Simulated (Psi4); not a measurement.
# r2SCAN/def2-SVP run of C3H6O3 (1,3,5-trioxane)

What is the energy change on altering one bond length of C3H6O3 (1,3,5-trioxane) at r2SCAN/def2-SVP? 

Program for the calculation: Psi4 1.11.

2 further runs of the same task are left out: 2 set aside as unsound or not needed.

**1. The molecule**

C3H6O3: 12 atoms, total charge 0, spin state singlet. SMILES: `C1OCOCO1`. The coordinates come from a PBE0-D4/def2-TZVP relaxation. The six-membered ring is boat-like, not the chair, which as a rule lies lower.

Bond lengths: C1–O2 1.406 Å, O2–C3 1.406 Å, C3–O4 1.398 Å, O4–C5 1.404 Å, C1–O6 1.398 Å, C5–O6 1.404 Å, C1–H7 1.100 Å, C1–H8 1.090 Å, C3–H9 1.090 Å, C3–H10 1.100 Å, C5–H11 1.097 Å, C5–H12 1.097 Å. Some angles: C1–O2–C3 110.4°, O2–C1–O6 110.7°, O2–C3–O4 110.7°, C3–O4–C5 110.4°, O4–C5–O6 110.9°, C1–O6–C5 110.4°, O2–C1–H7 109.9°, O2–C1–H8 108.0°, O6–C1–H7 110.3°, O6–C1–H8 107.8°.

**2. Energy and gradient at r2SCAN/def2-SVP**

File c3h6o3.xyz:

```xyz
12
C3H6O3
C     -0.908600    -0.603100     0.776800
O      0.282700    -0.252400     1.436900
C      1.174400     0.367100     0.543000
O      1.015900    -0.147200    -0.747600
C     -0.237900     0.214400    -1.266900
O     -1.194600     0.309800    -0.243100
H     -0.823100    -1.619600     0.365200
H     -1.720800    -0.556600     1.501700
H      2.189000     0.139800     0.869000
H      1.009000     1.454600     0.542700
H     -0.501500    -0.561900    -1.995500
H     -0.207400     1.199600    -1.748200
```

File run.py:

```python
import psi4

psi4.set_memory('1600 MB')
psi4.set_num_threads(1)
psi4.core.set_output_file('run.log', False)

with open('c3h6o3.xyz') as f:
    atoms = ''.join(f.readlines()[2:])
molecule = psi4.geometry('0 1\n' + atoms + 'symmetry c1')

options = {'basis': 'def2-SVP', 'puream': True, 'e_convergence': 1e-09, 'd_convergence': 1e-08, 'scf_type': 'pk', 'dft_radial_points': 99, 'dft_spherical_points': 590}
psi4.set_options(options)

e_tot, wfn = psi4.gradient('r2scan', return_wfn=True)
psi4.oeprop(wfn, 'MAYER_INDICES', 'LOWDIN_CHARGES', 'MULLIKEN_CHARGES')
print('gradient / Eh bohr^-1')
print(e_tot.np.round(6))
print(f'energy = {wfn.energy():.10f} Eh')
```

Command:

```bash
python run.py
```

run.log:

```text
[...]
  Running in c1 symmetry.
[...]
  Nuclear repulsion =  272.881803250496944
[...]
  Multiplicity = 1
[...]
  Nalpha       = 24
  Nbeta        = 24
[...]
    Number of basis functions: 114
[...]
   @RKS iter   1:  -342.91225950187260   -5.24548e-02   5.86079e-03 ADIIS/DIIS
[...]
   @RKS iter  11:  -343.11861905969425   -4.39400e-11   9.40249e-09 DIIS
[...]
  @RKS Final Energy:  -343.11861905969425
   => Energetics <=
    Nuclear Repulsion Energy =            272.8818032504969437
    One-Electron Energy =               -1009.5664704017614213
    Two-Electron Energy =                 437.7242359045361582
    DFT Exchange-Correlation Energy =     -44.1581878129660126
    Empirical Dispersion Energy =           0.0000000000000000
    VV10 Nonlocal Energy =                  0.0000000000000000
    Total Energy =                       -343.1186190596942538
[...]
 Multipole Moments:
 ------------------------------------------------------------------------------------
     Multipole            Electronic (a.u.)      Nuclear  (a.u.)        Total (a.u.)
 ------------------------------------------------------------------------------------
 L = 1.  Multiply by 2.5417464519 to convert [e a0] to [Debye]
 Dipole X            :          0.1165062           -0.1725782           -0.0560719
 Dipole Y            :         -0.1043459            0.1546465            0.0503005
 Dipole Z            :          0.6011301           -0.8913038           -0.2901737
 Magnitude           :                                                    0.2997915
[...]
  -Total Gradient:
     Atom            X                  Y                   Z
    ------   -----------------  -----------------  -----------------
       1       -0.002045364901    -0.003207699325    -0.000576819773
       2       -0.000655844818     0.000555909750    -0.003352353877
       3        0.001847631070     0.003375530319    -0.000272088734
       4       -0.002231930490     0.002660715217     0.001719400151
       5       -0.000476209663     0.000398620912    -0.002575006346
       6        0.002539052509    -0.002934887849    -0.000184121788
       7        0.000069164598     0.007100737661     0.002615787882
       8        0.005182010941     0.000434432817    -0.004299830039
       9       -0.006386674426     0.000646929323    -0.002023893496
      10        0.000444017486    -0.007544243921     0.000019088117
      11        0.001422513596     0.004533693385     0.005308308433
      12        0.000301046932    -0.006028239720     0.003668222333
[...]
```

On the terminal:

```text
gradient / Eh bohr^-1
[[-2.045e-03 -3.208e-03 -5.770e-04]
 [-6.560e-04  5.560e-04 -3.352e-03]
 [ 1.848e-03  3.376e-03 -2.720e-04]
 [-2.232e-03  2.661e-03  1.719e-03]
 [-4.760e-04  3.990e-04 -2.575e-03]
 [ 2.539e-03 -2.935e-03 -1.840e-04]
 [ 6.900e-05  7.101e-03  2.616e-03]
 [ 5.182e-03  4.340e-04 -4.300e-03]
 [-6.387e-03  6.470e-04 -2.024e-03]
 [ 4.440e-04 -7.544e-03  1.900e-05]
 [ 1.423e-03  4.534e-03  5.308e-03]
 [ 3.010e-04 -6.028e-03  3.668e-03]]
energy = -343.1186190597 Eh
```

Run time: 76 s. Hardware: 1 thread of Intel Xeon Platinum 8488C (Sapphire Rapids), shared host; peak memory 0.7 GiB.

**3. The distorted shape: the energy at r2SCAN/def2-SVP**

File input.in:

```
memory 1600 mb

molecule m {
  0 1
  C     -1.011200     0.616703     1.270721
  O      0.180100     0.967403     1.930821
  C      1.071800     1.586903     1.036921
  O      0.913300     1.072603    -0.253679
  C     -0.340500     1.434203    -0.772979
  O     -1.297200     1.529603     0.250821
  H     -0.823100    -1.619600     0.365200
  H     -1.823400     0.663203     1.995621
  H      2.086400     1.359603     1.362921
  H      0.906400     2.674403     1.036621
  H     -0.604100     0.657903    -1.501579
  H     -0.310000     2.419403    -1.254279
  units angstrom
  symmetry c1
}

set globals {
  basis                def2-SVP
  puream               true
  e_convergence        1e-09
  d_convergence        1e-08
  scf_type             pk
  dft_radial_points    99
  dft_spherical_points 590
}

e_tot, wfn = energy('r2scan', return_wfn=True)
oeprop(wfn, 'MAYER_INDICES', 'QUADRUPOLE', 'LOWDIN_CHARGES', title='R2SCAN')
```

Command:

```bash
psi4 input.in input.out -n 1
```

input.out:

```text
[...]
  Running in c1 symmetry.
[...]
  Nuclear repulsion =  268.714134046145773
[...]
  Multiplicity = 1
[...]
  Nalpha       = 24
  Nbeta        = 24
[...]
    Number of basis functions: 114
[...]
   @RKS iter   1:  -342.66814886681334   -4.48760e-02   6.36286e-03 DIIS/ADIIS
[...]
   @RKS iter  14:  -342.97245190949951   -9.66338e-12   2.58141e-09 DIIS
[...]
    Orbital Energies [Eh]
    ---------------------
    Doubly Occupied:
       1A    -19.028877     2A    -19.020751     3A    -19.001546
       4A    -10.200047     5A    -10.172718     6A    -10.172028
       7A     -1.110831     8A     -1.014909     9A     -1.005155
      10A     -0.706247    11A     -0.702806    12A     -0.554434
      13A     -0.551617    14A     -0.520894    15A     -0.491238
      16A     -0.448955    17A     -0.426781    18A     -0.415382
      19A     -0.375276    20A     -0.355048    21A     -0.336177
      22A     -0.285991    23A     -0.266886    24A     -0.200224
[...]
  @RKS Final Energy:  -342.97245190949951
   => Energetics <=
    Nuclear Repulsion Energy =            268.7141340461457730
    One-Electron Energy =               -1000.1007552810433481
    Two-Electron Energy =                 432.3245090691921177
    DFT Exchange-Correlation Energy =     -43.9103397437940401
    Empirical Dispersion Energy =           0.0000000000000000
    VV10 Nonlocal Energy =                  0.0000000000000000
    Total Energy =                       -342.9724519094995117
[...]
 Multipole Moments:
 ------------------------------------------------------------------------------------
     Multipole            Electronic (a.u.)      Nuclear  (a.u.)        Total (a.u.)
 ------------------------------------------------------------------------------------
 L = 1.  Multiply by 2.5417464519 to convert [e a0] to [Debye]
 Dipole X            :          0.2750888           -0.0828705            0.1922183
 Dipole Y            :          2.1591026           -0.9118801            1.2472226
 Dipole Z            :          1.2291972           -1.3231603           -0.0939630
 Magnitude           :                                                    1.2654411
 L = 2.  Multiply by 1.3450342976 to convert [e a0^2] to [Debye ang]
 Quadrupole XX       :       -181.2514201          155.1353054          -26.1161147
 Quadrupole XY       :        -19.8516796           20.3384317            0.4867522
[...]
```

Run time: 78 s. Hardware: 1 thread of Intel Xeon Platinum 8488C (Sapphire Rapids), shared host; peak memory 0.7 GiB.

**4. What came out**

Level: r2SCAN/def2-SVP.

```
                                                         quantity          value
                                        first shape: total energy  -343.11862 Eh
                                       first shape: dipole moment         0.76 D
                                         first shape: HOMO energy       -6.17 eV
                                         first shape: LUMO energy        1.81 eV
                                       first shape: HOMO–LUMO gap        7.98 eV
                            first shape: largest force on an atom     0.389 eV/Å
                                    distorted shape: total energy  -342.97245 Eh
                                   distorted shape: dipole moment         3.22 D
                                     distorted shape: HOMO energy       -5.45 eV
                                     distorted shape: LUMO energy       -3.15 eV
                                   distorted shape: HOMO–LUMO gap        2.30 eV
energy change with the C1–H7 bond stretched from 1.100 to 2.420 Å       3.977 eV
```

**Reading.** One bond (distorted shape) is far stretched, which a spin-restricted single reference describes badly; a broken-symmetry solution may lie lower. With the C1–H7 bond stretched from 1.100 to 2.420 Å the energy rises by 3.98 eV (384 kJ/mol). The first shape isn't relaxed at this level, so the change isn't measured from a minimum. A restricted reference can't describe the breaking bond well at this length. The largest force (first shape) is 0.39 eV/Å: the shape isn't a stationary point for this species at this level. Mulliken charges (first shape) run from -0.43 on O6 to +0.39 on C5; they depend strongly on the basis.
